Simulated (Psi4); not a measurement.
**CH7AlSi (SMILES [CH3][AlH][SiH3]): MP2/cc-pVDZ**

Aim: the vertical singlet–triplet gap of CH7AlSi at MP2/cc-pVDZ, from 2 runs. 

The results are computed with Psi4 1.11.

2 further runs of the same task are left out: 2 set aside as unsound or not needed. Runs told in other sessions of the task aren't counted.

## (1) The system as given

CH7AlSi has 10 atoms, charge 0, and is taken as a singlet. As SMILES, `[CH3][AlH][SiH3]`. Geometry: relaxed at PBE0-D4/def2-TZVP.

Bond lengths: C1–Al2 1.953 Å, Al2–Si3 2.461 Å, C1–H4 1.096 Å, C1–H5 1.092 Å, C1–H6 1.096 Å, Al2–H7 1.593 Å, Si3–H8 1.494 Å, Si3–H9 1.494 Å, Si3–H10 1.490 Å. Some angles: C1–Al2–Si3 120.6°, C1–Al2–H7 118.9°, Si3–Al2–H7 120.4°, Al2–C1–H4 110.5°, Al2–C1–H5 113.7°, Al2–C1–H6 110.2°, Al2–Si3–H8 110.9°, Al2–Si3–H9 110.7°, Al2–Si3–H10 114.1°, H4–C1–H5 108.0°.

## (2) A single-point energy at MP2/cc-pVDZ

Input file ch7alsi.py:

```python
import psi4

psi4.set_memory('2200 MB')
psi4.set_num_threads(1)
psi4.core.set_output_file('psi4.out', False)

m = psi4.geometry("""
C     -1.428400     0.967200    -0.792400
Al     0.409100     0.309500    -0.720900
Si     1.161700    -1.107300     1.145400
H     -1.909200     0.659300    -1.727500
H     -2.050600     0.624100     0.036600
H     -1.438000     2.063000    -0.790400
H      1.416900     0.709200    -1.887700
H      0.334900    -2.347600     1.241000
H      1.000200    -0.395000     2.448500
H      2.586600    -1.533600     1.050400
symmetry c1
""")

options = {'reference': 'rhf', 'puream': True, 'e_convergence': 1e-09, 'd_convergence': 1e-08, 'scf_type': 'pk', 'num_frozen_docc': 11, 'mp2_type': 'conv'}
psi4.set_options(options)

result = psi4.energy('mp2/cc-pVDZ', molecule=m)
print(f'total energy {result:.8f} hartree = {result * 27.211386:.5f} eV')
for k, v in sorted(psi4.core.scalar_variables().items()):
    print(f'{k:45s} {v:18.10f}')
```

The run is started by

```bash
$ python ch7alsi.py
```

psi4.out:

```text
[...]
  Running in c1 symmetry.
[...]
  Nuclear repulsion =  127.815678252016326
[...]
  Multiplicity = 1
[...]
  Nalpha       = 20
  Nbeta        = 20
[...]
    Number of basis functions: 85
[...]
   @RHF iter   1:  -572.68185524584010   -8.83111e-01   4.29232e-03 ADIIS/DIIS
[...]
   @RHF iter  10:  -572.77815666778270   -5.91172e-12   4.36136e-09 DIIS
[...]
    Orbital Energies [Eh]
    ---------------------
    Doubly Occupied:
       1A    -68.760306     2A    -58.470899     3A    -11.203274
       4A     -6.111538     5A     -4.888509     6A     -4.217413
       7A     -4.217339     8A     -4.216917     9A     -3.203333
      10A     -3.200453    11A     -3.200308    12A     -0.924208
      13A     -0.708521    14A     -0.548059    15A     -0.541298
      16A     -0.530095    17A     -0.470439    18A     -0.469287
      19A     -0.412685    20A     -0.361054
[...]
  @RHF Final Energy:  -572.77815666778270
   => Energetics <=
    Nuclear Repulsion Energy =            127.8156782520163262
    One-Electron Energy =               -1047.8757979813005932
    Two-Electron Energy =                 347.2819630615015285
    Total Energy =                       -572.7781566677826959
[...]
 Multipole Moments:
 ------------------------------------------------------------------------------------
     Multipole            Electronic (a.u.)      Nuclear  (a.u.)        Total (a.u.)
 ------------------------------------------------------------------------------------
 L = 1.  Multiply by 2.5417464519 to convert [e a0] to [Debye]
 Dipole X            :          2.1199355           -2.4225707           -0.3026352
 Dipole Y            :         -0.1160100            0.3413707            0.2253607
 Dipole Z            :         -0.9819976            0.7769082           -0.2050894
 Magnitude           :                                                    0.4294615
[...]
	SCS-MP2 Total Energy (a.u.)        :  -573.11275978043057
	SOS-MP2 Total Energy (a.u.)        :  -573.09425551858214
	SCSN-MP2 Total Energy (a.u.)       :  -572.87585917034289
[...]
	SOS-PI-MP2 Total Energy (a.u.)     :  -573.14693866038203
[...]
	MP2 Total Energy (a.u.)            :  -573.09708516232786
[...]
```

On the terminal:

```text
total energy -573.09708516 hartree = -15594.76600 eV
CURRENT CORRELATION ENERGY                         -0.3189284945
CURRENT ENERGY                                   -573.0970851623
CURRENT REFERENCE ENERGY                         -572.7781566678
DD SOLVATION ENERGY                                 0.0000000000
HF KINETIC ENERGY                                 572.7933864365
HF POTENTIAL ENERGY                             -1145.5715431043
HF TOTAL ENERGY                                  -572.7781566678
HF VIRIAL RATIO                                     1.9999734114
MP2 CORRELATION ENERGY                             -0.3189284945
MP2 DOUBLES ENERGY                                 -0.3189284945
MP2 OPPOSITE-SPIN CORRELATION ENERGY               -0.2634157090
MP2 SAME-SPIN CORRELATION ENERGY                   -0.0555127855
MP2 SINGLES ENERGY                                  0.0000000000
MP2 TOTAL ENERGY                                 -573.0970851623
NUCLEAR REPULSION ENERGY                          127.8156782520
ONE-ELECTRON ENERGY                             -1047.8757979813
PCM POLARIZATION ENERGY                             0.0000000000
PE ENERGY                                           0.0000000000
SCF ITERATION ENERGY                             -572.7781566678
SCF ITERATIONS                                     10.0000000000
SCF TOTAL ENERGY                                 -572.7781566678
SCS(N)-MP2 CORRELATION ENERGY                      -0.0977025026
SCS(N)-MP2 TOTAL ENERGY                          -572.8758591703
SCS-MP2 CORRELATION ENERGY                         -0.3346031126
SCS-MP2 TOTAL ENERGY                             -573.1127597804
SCS-MP2-VDW CORRELATION ENERGY                     -0.3649285003
SCS-MP2-VDW TOTAL ENERGY                         -573.1430851681
SOS-MP2 CORRELATION ENERGY                         -0.3160988508
SOS-MP2 TOTAL ENERGY                             -573.0942555186
SOS-PI-MP2 CORRELATION ENERGY                      -0.3687819926
SOS-PI-MP2 TOTAL ENERGY                          -573.1469386604
TWO-ELECTRON ENERGY                               347.2819630615
```

Wall time 10 s (1 thread of Intel Xeon 6975P-C (Granite Rapids), shared host); peak memory 0.39 GiB.

## (3) The triplet

Input file ch7alsi.xyz:

```xyz
10
CH7AlSi
C     -1.428400     0.967200    -0.792400
Al     0.409100     0.309500    -0.720900
Si     1.161700    -1.107300     1.145400
H     -1.909200     0.659300    -1.727500
H     -2.050600     0.624100     0.036600
H     -1.438000     2.063000    -0.790400
H      1.416900     0.709200    -1.887700
H      0.334900    -2.347600     1.241000
H      1.000200    -0.395000     2.448500
H      2.586600    -1.533600     1.050400
```

Input file job.py:

```python
import psi4

psi4.set_memory('2200 MB')
psi4.set_num_threads(1)
psi4.set_output_file('run.log', False)

with open('ch7alsi.xyz') as f:
    atoms = ''.join(f.readlines()[2:])
m = psi4.geometry('0 3\n' + atoms + 'symmetry c1\nno_reorient\nno_com')

options = {'basis': 'cc-pVDZ', 'reference': 'uhf', 'puream': True, 'e_convergence': 1e-09, 'd_convergence': 1e-08, 'scf_type': 'pk', 'num_frozen_docc': 11, 'mp2_type': 'conv', 'maxiter': 100}
psi4.set_options(options)

e_tot = psi4.energy("mp2")
print(f'mp2 energy: {e_tot:.10f} Eh')
```

The run is started by

```bash
$ python job.py
```

run.log:

```text
[...]
  Running in c1 symmetry.
[...]
  Nuclear repulsion =  127.815678252016312
[...]
  Multiplicity = 3
[...]
  Nalpha       = 21
  Nbeta        = 19
[...]
    Number of basis functions: 85
[...]
   @UHF iter   1:  -572.52303264818511   -7.24289e-01   4.43531e-03 ADIIS/DIIS
[...]
   @UHF iter  16:  -572.64254856469711   -9.66338e-12   7.78697e-09 DIIS
[...]
   @S^2 Observed:                2.007454998E+00
[...]
    Orbital Energies [Eh]
    ---------------------
    Alpha Occupied:
       1A    -68.847023     2A    -58.462014     3A    -11.205675
       4A     -6.194322     5A     -4.882718     6A     -4.306650
       7A     -4.297822     8A     -4.297254     9A     -3.200232
      10A     -3.199171    11A     -3.192703    12A     -0.921531
      13A     -0.785954    14A     -0.572472    15A     -0.545081
      16A     -0.539823    17A     -0.525465    18A     -0.522462
      19A     -0.436364    20A     -0.406903    21A     -0.211209
    Alpha Virtual:
      22A      0.094587    23A      0.103976    24A      0.138793
      25A      0.163247    26A      0.172330    27A      0.214044
[...]
  @UHF Final Energy:  -572.64254856469711
   => Energetics <=
    Nuclear Repulsion Energy =            127.8156782520163119
    One-Electron Energy =               -1046.7476728704250490
    Two-Electron Energy =                 346.2894460537115719
    Total Energy =                       -572.6425485646971083
  UHF NO Occupations:
  HONO-2 :   19  A 1.9979880
  HONO-1 :   20  A 1.0000000
  HONO-0 :   21  A 1.0000000
  LUNO+0 :   22  A 0.0020120
  LUNO+1 :   23  A 0.0009113
[...]
 Multipole Moments:
 ------------------------------------------------------------------------------------
     Multipole            Electronic (a.u.)      Nuclear  (a.u.)        Total (a.u.)
 ------------------------------------------------------------------------------------
 L = 1.  Multiply by 2.5417464519 to convert [e a0] to [Debye]
 Dipole X            :        -24.4931586           24.4766776           -0.0164809
 Dipole Y            :         10.6587844          -11.1420142           -0.4832298
 Dipole Z            :         -3.5174327            4.3093315            0.7918987
 Magnitude           :                                                    0.9278396
[...]
	SCS-MP2 Total Energy (a.u.)        :  -572.96403235662001
	SOS-MP2 Total Energy (a.u.)        :  -572.97018958453998
	SCSN-MP2 Total Energy (a.u.)       :  -572.74311106164669
[...]
	SOS-PI-MP2 Total Energy (a.u.)     :  -572.99539273991252
[...]
	MP2 Total Energy (a.u.)            :  -572.95171790078007
[...]
```

On the terminal:

```text
mp2 energy: -572.9517179008 Eh
```

Wall time 11 s (1 thread of Intel Xeon 6975P-C (Granite Rapids), shared host); peak memory 0.41 GiB.

## (4) Outcome

Level: MP2/cc-pVDZ, 11 core orbitals frozen.

| quantity | value |
| --- | --- |
| singlet: total energy | -573.09709 Eh |
| singlet: HOMO energy (Hartree–Fock orbitals) | -9.82 eV |
| singlet: LUMO energy (Hartree–Fock orbitals) | 1.05 eV |
| singlet: HOMO–LUMO gap (Hartree–Fock orbitals) | 10.88 eV |
| singlet: correlation energy (11 core orbitals frozen) | -318.9 mEh |
| triplet: total energy | -572.95172 Eh |
| triplet: HOMO energy (Hartree–Fock orbitals) (highest over α and β) | -5.75 eV |
| triplet: LUMO energy (Hartree–Fock orbitals) (lowest over α and β) | -1.79 eV |
| triplet: correlation energy (11 core orbitals frozen) | -309.2 mEh |
| triplet: ⟨S²⟩ of the reference determinant | 2.007 |
| vertical energy of the triplet above the singlet | 3.956 eV |

**Reading.** At this shape the triplet lies 3.96 eV (91 kcal/mol) above the singlet. With no_com the log's rotational constants are taken about the origin, not the centre of mass, so they aren't the molecule's.
